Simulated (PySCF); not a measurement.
Compound: C4H10S.
Bonds: C1–C2, C2–C3, C3–C4, C4–S5. Hydrogens: H6, H7, H8 on C1; H9, H10 on C2; H11, H12 on C3; H13, H14 on C4; H15 on S5.

Computed with PySCF at wB97X-D/pcSseg-2, non-relativistic, on one gas-phase PBE0-D3(BJ)/def2-TZVP geometry that isn't relaxed in the solvent. The solvent is an IEF-PCM continuum (Bondi radii, 1.10 Å for H, scaled by 1.2). The model holds no explicit solvent molecules, cavitation or dispersion.

Gas phase at wB97X-D/pcSseg-2: HOMO -8.64 eV, LUMO 1.97 eV, dipole 1.86 D.

**Question.** What does the continuum do to the energy, the frontier levels and the dipole at wB97X-D/pcSseg-2 in chloroform?

**Answer.** 
```json
{"solvent": "chloroform", "ε": "4.711", "E(solvent) − E(gas) (kcal/mol)": "-2.36", "polarisation term (kcal/mol)": "-2.65", "distortion of the solute (kcal/mol)": "0.29", "HOMO (eV)": "-8.71", "LUMO (eV)": "2.13", "dipole (D)": "2.26"}
```

Polarisation term: ½ Σ q·V over the induced surface charges. Distortion: the rise of the solute's own energy as its density leaves the gas-phase optimum.

**Question.** Which radius a makes the point-dipole formula ΔE = −[(ε − 1)/(2ε + 1)]·μ²/a³ give the value in chloroform, with the gas-phase dipole?

**Answer.** μ = 0.732 au and |ΔE| = 0.00376 Eh give a = 1.96 Å; the farthest nucleus lies 3.36 Å from the centroid of the nuclei, so such a sphere wouldn't even hold the nuclei. The formula assumes a rigid point dipole at the centre of a sphere.

Conformer computed: `[CH3:1][CH2:2][CH2:3][CH2:4][SH:5]`: C1–C2–C3–C4 180°, C2–C3–C4–S5 -178°, H–S5–C4–C3 -63°.

Note: wB97X-D ran without an empirical dispersion term, which enters the total energy and its gradient alone.

Of two timed runs behind this (wB97X-D/pcSseg-2 NMR shielding; inputs of 15 atoms), the shorter needed 57 s of wall time and the longer 59 s, on one thread of Arm Neoverse V1. The hosts were shared, so the times are rough.
